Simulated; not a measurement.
Rock-salt RbCl was calculated with r²SCAN (PAW).

Settings: plane-wave cutoff 500 eV, 6×6×1 k mesh (along the axes of the cell as run), gaussian smearing 0.02 eV, scalar-relativistic PAW data made under PBE.

Estimate the surface energy of the (100) face and ionisation potential of the slab that the calculation returns.


surface energy of the (100) face: 0.13 J/m²
ionisation potential of the slab: 6.31 eV

The slab of 8 atoms is relaxed and unreconstructed.

Computed values are for the static lattice.

Cost on a shared machine: about 90 core-seconds (a rough figure).

The program is a quantum-chemistry and plane-wave code.
